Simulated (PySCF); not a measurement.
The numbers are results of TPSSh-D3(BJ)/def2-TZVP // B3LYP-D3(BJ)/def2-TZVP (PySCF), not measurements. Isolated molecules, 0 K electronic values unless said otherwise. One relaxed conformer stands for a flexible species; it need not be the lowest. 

Reference species (SMILES): `C=CCl` (neutral, multiplicity 1).

```
Item                      Result
----------------------  --------
S1 oscillator strength     0.000
HOMO                    -6.92 eV
```

Changed species: `C=CC(C)=O` (C–C–C–O torsion 0°) (X = acetyl; the reference has X = chloro).

Question: What does the change do to the S1 oscillator strength and HOMO?

Answer: the S1 oscillator strength is nearly the same; the HOMO goes up by 0.50 eV, to -6.42 eV.
